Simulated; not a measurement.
**Surface energy of the (111) face of bcc Ba at several levels of theory**

No measured value is used here.

| level (code) | value (J/m²) |
|---|---|
| LDA | 0.50 |
| PBE | 0.39 |
| PBEsol | 0.46 |

Computed faces are unreconstructed. Each level is taken at its own relaxed cell. The program's density-functional and Hartree–Fock values are scalar-relativistic unless marked +SOC, with PAW data made under PBE.

The program is a code for electronic structure.
